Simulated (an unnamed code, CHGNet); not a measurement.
## Formation enthalpy of 1T (CdI2-type) PtSe₂ at several levels of theory

No measured value is used here.

| level (code) | value (eV/atom) |
|---|---|
| CHGNet-r²SCAN | -0.455 |
| LDA (unnamed code) | -0.424 |
| PBE (unnamed code) | -0.399 |
| PBEsol (unnamed code) | -0.412 |
| r²SCAN (unnamed code) | -0.458 |
| HSE06 (unnamed code) | -0.502 |
| PBE0 (unnamed code) | -0.519 |

Density-functional levels without +SOC have no spin–orbit coupling, which shifts binding energies of heavy elements. CHGNet-r²SCAN: the cell has another shape than the first-principles one, perhaps another minimum in the same group. LDA: LDA has no dispersion term either, though it tends to give short spacings of layers, chains or molecules. At least PBE, r²SCAN and HSE06: the relaxed cell of this layered solid lies over 5 % above the published volume, where the minimum can be shallow. At least PBE, r²SCAN and HSE06: trigonal selenium, which serves as reference, has a cell well above its measured volume, most of all under HSE06 (33.3 Å³/atom, against 29.8 under PBE). PBE, PBEsol, r²SCAN, HSE06, PBE0: the cell comes from a level without a dispersion term, which matters for the spacing of layers, chains or molecules. Each level is taken at its own relaxed cell. Cutoffs and k meshes differ between the levels. The unnamed code's density-functional and Hartree–Fock values are scalar-relativistic unless marked +SOC, with PAW data made under PBE.

Machine-learned potentials (CHGNet-r²SCAN) are trained on DFT data: a solid inside that data is no test of them.

The unnamed code is a first-principles code.
